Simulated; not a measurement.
Eight cases of atomisation energy of first-row species (electronic energies, kcal/mol), geometries: B3LYP-D3(BJ)/def2-TZVP. Functionals by the program in def2-TZVPD; columns hold the difference against the high level (AFQMC by cisd_afqmc): A = CCSD(T)/CBS(cc-pVTZ,cc-pVQZ) + [CCSDT(Q) - CCSD(T)]/cc-pVDZ + core + X2C; B = CCSD(T)/CBS(def2-TZVPP,def2-QZVPP) + [CCSDT(Q) - CCSD(T)]/def2-SVP; C = CCSD(T)/CBS(def2-TZVPP,def2-QZVPP) + [CCSDT(Q) - CCSD(T)]/def2-TZVPP + [CCSDTQ - CCSDT(Q)]/def2-SVP. The cases were drawn at random from those of this class that have a high level and all functionals, leaving out states under which another spin lies or may lie. Left out are anions, K, Ca, elements past Kr, ionisation of Li, Na and Mg, pi-pi* triplets of linear molecules and other triplets made from a closed-shell parent. Runs that doubt their state, and full CI more than 15 mEh from coupled cluster, are set aside; a case stays where another high level and all functionals remain. AFQMC serves as high level only in triple zeta or larger, with a steady walk, a bar under 0.8 kcal/mol and agreement with other high levels or trials where they ran; where none ran, an unstable determinant or (outside 3d species) a high T1 diagnostic also bars it, so strongly correlated cases are thinned. No case was kept or dropped by the size of a functional's miss. Each difference is the functional minus the high level; affinities count positive where energy is released, gaps as the second state minus the first. Radicals and triplets start from unrestricted determinants; spin-orbit coupling is neglected. Correlated methods leave the cores frozen. Rows without X2C or -DK are non-relativistic. CBS(X,Y): correlation extrapolated as X^-3, Hartree-Fock from the larger set. A bracket is a step between two methods taken in the basis named. Functionals run without relativity, which enters their misses. '+ core + X2C': CCSD(T) terms for core correlation (cc-pwCVTZ) and scalar relativity (cc-pVTZ-DK). For partners of very few electrons the exact lower level stands in for a higher one. The restricted determinant of Be ([Be], singlet) is unstable towards broken spin symmetry in at least one set run. The UHF reference of C3H3O (C=C[C]=O, doublet) is spin-contaminated (<S^2> up to 0.11 over the pure value in the sets run). The spin of CH3Be ([Be][CH3], doublet) was assumed, and the state is the lowest solution found for it.

| case | level | value | PBE | CAM-B3LYP | wB97M-V |
|---|---|---|---|---|---|
| B2F3 (SMILES F[B]B(F)F, doublet) | A | 528.0 | 23.5 | 6.8 | 2.0 |
| CH3Be (SMILES [Be][CH3], doublet) | C | 358.5 | 10.0 | 6.8 | 0.1 |
| C3H3O (SMILES C=C[C]=O, doublet) | A | 730.1 | 33.8 | 3.1 | 2.1 |
| C3H8O (SMILES CCOC) | A | 1097.7 | 12.4 | -0.2 | -1.8 |
| C2H6Be (SMILES [CH3][Be][CH3]) | B | 762.1 | 9.9 | 7.4 | 3.6 |
| C3H4O (SMILES C#CCO) | A | 800.7 | 20.3 | -3.4 | -2.2 |
| C3H5F (fluorocyclopropane, SMILES FC1CC1) | A | 861.3 | 20.7 | 0.9 | 1.1 |
| C4H8 (SMILES C/C=C\C) | A | 1158.4 | 14.7 | -1.5 | -2.0 |

Over these rows, PBE: mean +18.2, mean absolute 18.2, median absolute 17.5, largest +33.8; CAM-B3LYP: mean +2.5, mean absolute 3.8, median absolute 3.3, largest +7.4; wB97M-V: mean +0.4, mean absolute 1.9, median absolute 2.0, largest +3.6 kcal/mol. PBE lies above in 8 and below in 0 of the eight.
